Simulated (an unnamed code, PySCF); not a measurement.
B3LYP/6-311+G** against CCSD(T) for C2H4. Each level is taken at its own relaxed geometries (PySCF for B3LYP/6-311+G**; the unnamed code for the rest; where no basis is named, def2-TZVP; correlated levels with the program's default frozen cores; DFT functionals carry a dispersion term only where D3 is named; B3LYP without a tag has the VWN-RPA local term).

The structure compared is the lowest at CCSD(T) among those that both levels reach and that pass the checks made (modes over 15 cm⁻¹, clear bonding, no singlet with degenerate open orbitals and, where defined, T1 under 0.022 for singlets or 0.03 for open shells and <S²> within 0.1 of the pure value). Its geometry at B3LYP/6-311+G**:

```xyz
6

C     -0.6636     0.0316    -0.0102
C      0.6636    -0.0316     0.0103
H     -1.2793    -0.8480     0.1456
H     -1.1879     0.9655    -0.1837
H      1.2794     0.8480    -0.1454
H      1.1879    -0.9655     0.1834
```
Charge 0, spin multiplicity 1.

```csv
quantity,B3LYP/6-311+G**,B3LYP/6-31G*,r2SCANh,CAM-B3LYP,MP2,CCSD(T)
triplet above singlet (kcal/mol),64.1,63.9,56.6,63.8,70.1,…
mean C–C bond of the singlet (Å),1.329,1.331,1.323,1.319,1.332,…
mean C–H bond of the singlet (Å),1.085,1.087,1.083,1.083,1.083,…
highest mode of the singlet (cm⁻¹),3222,3247,3255,3250,3287,…
harmonic zero-point energy of the singlet (kcal/mol),31.86,32.14,32.18,32.25,32.24,…
```

### Question
Estimate the withheld CCSD(T) values from the levels shown.

### Answer

- triplet above singlet (kcal/mol), CCSD(T): 67.9
- mean C–C bond of the singlet (Å), CCSD(T): 1.337
- mean C–H bond of the singlet (Å), CCSD(T): 1.086
- highest mode of the singlet (cm⁻¹), CCSD(T): 3238
- harmonic zero-point energy of the singlet (kcal/mol), CCSD(T): 31.84

B3LYP/6-311+G** − CCSD(T): triplet above singlet (kcal/mol) -3.8; mean C–C bond of the singlet (Å) -0.008; mean C–H bond of the singlet (Å) -0.001; highest mode of the singlet (cm⁻¹) -17; harmonic zero-point energy of the singlet (kcal/mol) +0.03.

Energy differences are electronic, without zero-point terms. Open shells are unrestricted. Singlets are restricted at B3LYP/6-311+G**, MP2, CCSD(T). Singlets are unrestricted at B3LYP/6-31G*, r2SCANh, CAM-B3LYP. CCSD(T) started from a stationary point reached with r2SCANh/def2-TZVP; MP2 started from a stationary point reached with r2SCANh/def2-TZVP. Only some starts were tried; other isomers or loose complexes may lie lower. Modes are matched by rank, not by symmetry. The multiplicity alone is fixed; the levels may sit in different spatial states. 

CCSD(T) is a level with limits of its own, so these are differences from it and not errors. Differences are taken before rounding.
Like structures have the same bonds, angles within 12° and torsions within 30°; open shells and d-metal species must also agree within 0.045 Å and 12 % in the top mode, and such a diatomic may not be both longer by over 0.015 Å and stiffer by over 3 % at one level, to screen out the grossest mismatches of electronic state.
Bonds are judged by distance (1.2 times the sum of covalent radii, 1.32 for bridging hydrogen, 1.5 where pieces are held stiffly; atoms across a flat four-ring of two O, N, S or halogen bridges, and doubly bridged s-block atoms, are not joined).
